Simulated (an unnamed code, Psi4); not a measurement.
Molecule: beryllium hydride, BeH, charge 0, multiplicity 2. SMILES: [BeH]
Geometry: optimised at B3LYP-D3(BJ)/def2-TZVP (unnamed code).

Wanted: atomisation energy, in kcal/mol. Conventions: no spin-orbit coupling; atomisation electronic, to ground-state atoms; non-relativistic; open shells spin-unrestricted; 6-31G* and kin with 6d, 5d where marked. First-principles rows: single points at B3LYP-D3(BJ) geometries (unnamed code).

| species | coefficient | E at wB97X-D/6-31G* (Psi4), Eh | E at PBE/def2-TZVPD (unnamed code), Eh |
|---|---|---|---|
| [BeH] (BeH) | -1 | -15.25181 | -15.21522 |
| Be atom | +1 | -14.66235 | -14.62825 |
| H atom | +1 | -0.50061 | -0.49962 |

 1 Eh = 627.5095 kcal/mol.

Work the quantity out at each level.


- wB97X-D/6-31G*: the sum of coefficient times E is 0.08885 Eh, or 55.75 kcal/mol. Result: 55.8 kcal/mol.
- PBE/def2-TZVPD: the sum of coefficient times E is 0.08735 Eh, or 54.81 kcal/mol. Result: 54.8 kcal/mol.
